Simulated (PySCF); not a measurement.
C3H7NO2.
Bonds: C1–C2, C2–C3, C2–N4, N4–O5 (double), N4–O6. Hydrogens: H7, H8, H9 on C1; H10 on C2; H11, H12, H13 on C3.

The same species was optimised twice, with GFN2-xTB and with PBE0-D3(BJ)/def2-SVP (PySCF), and the same property calculations (PySCF, gas phase) were run on both structures.

```json
{"coordinate": "C2–N4 (Å)", "GFN2-xTB": "1.486", "PBE0-D3(BJ)/def2-SVP": "1.512", "change": "+0.026"}
{"coordinate": "C1–C2 (Å)", "GFN2-xTB": "1.523", "PBE0-D3(BJ)/def2-SVP": "1.515", "change": "-0.008"}
{"coordinate": "C2–C3 (Å)", "GFN2-xTB": "1.523", "PBE0-D3(BJ)/def2-SVP": "1.517", "change": "-0.006"}
{"coordinate": "N4–O6 (Å)", "GFN2-xTB": "1.206", "PBE0-D3(BJ)/def2-SVP": "1.209", "change": "+0.003"}
{"coordinate": "N4=O5 (Å)", "GFN2-xTB": "1.207", "PBE0-D3(BJ)/def2-SVP": "1.208", "change": "+0.001"}
{"coordinate": "C1–C2–C3 (°)", "GFN2-xTB": "111.9", "PBE0-D3(BJ)/def2-SVP": "113.6", "change": "+1.7"}
{"coordinate": "C1–C2–N4 (°)", "GFN2-xTB": "108.0", "PBE0-D3(BJ)/def2-SVP": "109.0", "change": "+1.0"}
{"coordinate": "C2–N4–O6 (°)", "GFN2-xTB": "117.3", "PBE0-D3(BJ)/def2-SVP": "116.9", "change": "-0.4"}
{"coordinate": "O5–N4–O6 (°)", "GFN2-xTB": "125.4", "PBE0-D3(BJ)/def2-SVP": "125.7", "change": "+0.3"}
{"coordinate": "C3–C2–N4 (°)", "GFN2-xTB": "108.0", "PBE0-D3(BJ)/def2-SVP": "107.8", "change": "-0.2"}
{"coordinate": "C2–N4–O5 (°)", "GFN2-xTB": "117.3", "PBE0-D3(BJ)/def2-SVP": "117.3", "change": "0.0"}
{"coordinate": "C1–C2–N4–O5 (°)", "GFN2-xTB": "-119", "PBE0-D3(BJ)/def2-SVP": "-126", "change": "-7"}
```

Rotational constants: A = 5245, B = 2972, C = 2776 MHz (GFN2-xTB) against A = 5191, B = 2959, C = 2712 MHz (PBE0-D3(BJ)/def2-SVP).

On the GFN2-xTB structure: HOMO (eV) -8.50 [PBE0/pcSseg-1]; LUMO (eV) -1.60 [PBE0/pcSseg-1]; dipole (D) 3.78 [PBE0/pcSseg-1]; GIAO shielding of C1/C3 (mean) (ppm) 162.7 [PBE0/pcSseg-1]; GIAO shielding of C2 (ppm) 109.0 [PBE0/pcSseg-1]; GIAO shielding of N4 (ppm) -158.5 [PBE0/pcSseg-1]; GIAO shielding of O5/O6 (mean) (ppm) -320.5 [PBE0/pcSseg-1].

**Question.** What do these properties become on the PBE0-D3(BJ)/def2-SVP structure?

**Answer.** 
```csv
property,level,on GFN2-xTB,on PBE0-D3(BJ)/def2-SVP,change
HOMO (eV),PBE0/pcSseg-1,-8.50,-8.52,-0.02
LUMO (eV),PBE0/pcSseg-1,-1.60,-1.59,+0.01
dipole (D),PBE0/pcSseg-1,3.78,3.81,+0.03
"energy, GFN2-xTB geometry as zero (kcal/mol)",PBE0/pcSseg-1,0.0,-0.6,-0.6
GIAO shielding of C1/C3 (mean) (ppm),PBE0/pcSseg-1,162.7,161.9,-0.8
GIAO shielding of C2 (ppm),PBE0/pcSseg-1,109.0,104.2,-4.8
GIAO shielding of N4 (ppm),PBE0/pcSseg-1,-158.5,-162.8,-4.3
GIAO shielding of O5/O6 (mean) (ppm),PBE0/pcSseg-1,-320.5,-325.1,-4.6
```

The heavy atoms differ by 0.061 Å rms after alignment. Among bonds between heavy atoms C2–N4 changes most (+0.026 Å). Changes are differences of the printed values. Neither structure is proved a minimum here.

The values belong to the conformer `[CH3:1][CH:2]([CH3:3])[N+:4](=[O:5])[O-:6]`: C1–C2–N4–O5 -126°.

Wall times with 13 atoms in the input: PBE0/pcSseg-1 NMR shielding (2 runs), 7.8 to 14 s each; PBE0-D3(BJ)/def2-SVP geometry optimisation, 28 s. They ran on one thread of Arm Neoverse V2 (where recorded). The times give a sense of scale, and aren't a controlled comparison. Some hosts were shared with other jobs, which can slow a run.
